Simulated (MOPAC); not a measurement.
# C4H4S (thiophene): PM3

Aim: the vertical ionisation energy of C4H4S (thiophene) at PM3, from 2 runs. 

Program for the calculation: MOPAC 23.2.5.

2 further runs of the same task are left out: 2 set aside as unsound or not needed.

**1. The structure to begin with**

C4H4S: 9 atoms, total charge 0, spin state singlet. As SMILES, `c1ccsc1`. The shape was relaxed beforehand at PM3.

Bond lengths: C1–C2 1.436 Å, C2–C3 1.366 Å, C3–S4 1.725 Å, C1–C5 1.366 Å, S4–C5 1.725 Å, C1–H6 1.090 Å, C2–H7 1.090 Å, C3–H8 1.089 Å, C5–H9 1.088 Å. Some angles: C1–C2–C3 112.2°, C2–C1–C5 112.2°, C2–C3–S4 112.1°, C3–S4–C5 91.4°, C1–C5–S4 112.1°, C1–C2–H7 122.8°, C3–C2–H7 125.0°, C2–C1–H6 122.8°, C5–C1–H6 125.0°, C2–C3–H8 125.7°.

**2. Vibrational wavenumbers at PM3**

File mol.mop:

```
PM3 THERMO(298,398,100) FORCE AUX(PRECISION=9) THREADS=1
C4H4S charge 0

C      0.186360 +1     0.983446 +1     0.010694 +1
C      0.977691 +1    -0.211740 +1     0.101542 +1
C      0.215212 +1    -1.342508 +1     0.028352 +1
S     -1.462347 +1    -0.983391 +1    -0.150585 +1
C     -1.144963 +1     0.711873 +1    -0.127843 +1
H      0.620220 +1     1.982629 +1     0.050124 +1
H      2.061602 +1    -0.194334 +1     0.215586 +1
H      0.588606 +1    -2.363938 +1     0.074102 +1
H     -1.937978 +1     1.452257 +1    -0.216054 +1
```

The run is started by

```sh
$ mopac mol.mop
```

mol.out:

```text
MOPAC v23.2.5
PM3 CALCULATION RESULTS
[...]
           Empirical Formula: C4 H4 S  =     9 atoms
      MOLECULAR POINT GROUP   :   C2v
[...]
 DIPOLE           X         Y         Z       TOTAL
 POINT-CHG.     0.000     1.006     0.000     1.006
 HYBRID        -0.000    -1.680     0.000     1.680
 SUM            0.000    -0.674     0.000     0.674
          GRADIENT NORM =   0.01672
[...]
          ZERO POINT ENERGY      41.438 KCAL/MOL
[...]
 FREQUENCY           383.29         C 2 -- C 3         +20.5% ( 85.0%)      0.0%
[...]
 FREQUENCY           495.97         C 1 -- C 2         +25.5% ( 86.1%)      0.0%
[...]
 FREQUENCY          3115.87         C 1 -- H 6         +44.9% ( 68.6%)    100.0%
[...]
 FREQUENCY          3122.20         C 1 -- H 6         +37.6% ( 62.6%)    100.0%
[...]
 FREQUENCY          3138.34         C 3 -- H 8         +45.4% ( 68.5%)    100.0%
[...]
 FREQUENCY          3145.60         C 3 -- H 8         +37.8% ( 62.5%)    100.0%
[...]
   TEMP. (K)   PARTITION FUNCTION   H.O.F.    ENTHALPY  HEAT CAPACITY ENTROPY
                                   KCAL/MOL   CAL/MOLE    CAL/K/MOL  CAL/K/MOL
 298.00  VIB.     0.1630D+01                   842.6526     9.3867     3.7988
         ROT.     0.3695D+05                   888.2803     2.9808    23.8811
         INT.     0.6024D+05                  1730.9329    12.3675    27.6799
         TRA.     0.7461D+27                  1480.4672     4.9680    39.2009
         TOT.                       30.669    3211.4001    17.3355    66.8807
 298.00  VIB.     0.1630D+01                   842.6526     9.3867     3.7988
         ROT.     0.3695D+05                   888.2803     2.9808    23.8811
[...]
           FORCE CONSTANT IN CARTESIAN COORDINATES (Millidynes/A)
    ATOM   CHEMICAL       X               Y               Z
   NUMBER   SYMBOL  FORCE CONSTANT  FORCE CONSTANT  FORCE CONSTANT
      1       C       10.553533       13.673540        2.248275
      2       C       10.553580       13.673494        2.248275
      3       C       10.236898        9.998935        1.766154
      4       S        3.708070        4.707339        0.548388
      5       C       10.237278        9.998555        1.766154
      6       H        2.074173        3.983604        0.343351
      7       H        2.074400        3.983377        0.343351
      8       H        5.164027        0.912268        0.327431
      9       H        5.164141        0.912154        0.327431
[...]
 * JOB ENDED NORMALLY *
[...]
```

Wall time 0.1 s (1 thread of AMD EPYC 7R13 (Zen 3), shared host).

**3. The doublet cation: a single-point energy at PM3**

mol.mop: that of step 2 with these lines changed.

```diff
@@ -1,3 +1,3 @@
-PM3 THERMO(298,398,100) FORCE AUX(PRECISION=9) THREADS=1
-C4H4S charge 0
+PM3 DOUBLET 1SCF DISP CHARGE=1 AUX(PRECISION=6) THREADS=1
+
```

The run is started by

```sh
$ mopac mol.mop
```

mol.out:

```text
MOPAC v23.2.5
PM3 CALCULATION RESULTS
[...]
           Empirical Formula: C4 H4 S  =     9 atoms
      MOLECULAR POINT GROUP   :   C2v
[...]
     SCF FIELD WAS ACHIEVED
[...]
                              SUM =        249.98621 KCAL/MOL = FINAL HEAT OF FORMATION
          TOTAL ENERGY            =       -711.38503 EV
          ELECTRONIC ENERGY       =      -2434.47221 EV
          CORE-CORE REPULSION     =       1723.08717 EV
          COSMO AREA              =        113.19 SQUARE ANGSTROMS
          COSMO VOLUME            =        101.86 CUBIC ANGSTROMS
          IONIZATION POTENTIAL    =         15.281688 EV
          ALPHA SOMO LUMO (EV)    =        -15.282 -7.120
          BETA  SOMO LUMO (EV)    =        -15.709 -9.135
          NO. OF ALPHA ELECTRONS  =         13
          NO. OF BETA  ELECTRONS  =         12
          MOLECULAR WEIGHT        =         84.1356         POINT GROUP:  C2v
[...]
                             CARTESIAN COORDINATES
   1    C        0.186360000     0.983446000     0.010694000
   2    C        0.977691000    -0.211740000     0.101542000
   3    C        0.215212000    -1.342508000     0.028352000
   4    S       -1.462347000    -0.983391000    -0.150585000
   5    C       -1.144963000     0.711873000    -0.127843000
   6    H        0.620220000     1.982629000     0.050124000
   7    H        2.061602000    -0.194334000     0.215586000
   8    H        0.588606000    -2.363938000     0.074102000
   9    H       -1.937978000     1.452257000    -0.216054000
           Empirical Formula: C4 H4 S  =     9 atoms
      MOLECULAR POINT GROUP   :   C2v
[...]
              NET ATOMIC CHARGES AND DIPOLE CONTRIBUTIONS
  ATOM NO.   TYPE          CHARGE      No. of ELECS.   s-Pop       p-Pop
    1          C          -0.048434        4.0484     1.20806     2.84038
    2          C          -0.048685        4.0487     1.20805     2.84063
    3          C          -0.061160        4.0612     1.24071     2.82045
    4          S           0.502821        5.4972     1.88855     3.60863
    5          C          -0.061120        4.0611     1.24072     2.82040
    6          H           0.174975        0.8250     0.82503
    7          H           0.174995        0.8250     0.82501
    8          H           0.183306        0.8167     0.81669
    9          H           0.183303        0.8167     0.81670
 DIPOLE           X         Y         Z       TOTAL
 POINT-CHG.    -0.026    -0.016    -0.003     0.030
 HYBRID         1.361     0.911     0.138     1.643
 SUM            1.335     0.895     0.135     1.613
[...]
                    (S**2)  =    0.810040
[...]
 * JOB ENDED NORMALLY *
[...]
```

It took 0.04 s on 1 thread of AMD EPYC 7R13 (Zen 3), shared host.

**4. Summary of results**

Level: PM3.

```
                                          quantity           value
                     run 2, PM3: heat of formation   30.7 kcal/mol
            run 2, PM3: lowest harmonic wavenumber        383 cm⁻¹
           run 2, PM3: highest harmonic wavenumber       3146 cm⁻¹
                     run 2, PM3: zero-point energy    173.4 kJ/mol
                      doublet cation: total energy    -26.14292 Eh
        doublet cation: HOMO energy (over α and β)       -15.28 eV
        doublet cation: LUMO energy (over α and β)        -9.13 eV
                 doublet cation: heat of formation  250.0 kcal/mol
                              doublet cation: ⟨S²⟩           0.810
vertical ionisation energy (to the doublet cation)        9.510 eV
```

Removing an electron at fixed nuclei costs 9.51 eV (219 kcal/mol). All 21 modes (run 2, PM3) are real, so the shape is a minimum at this level.
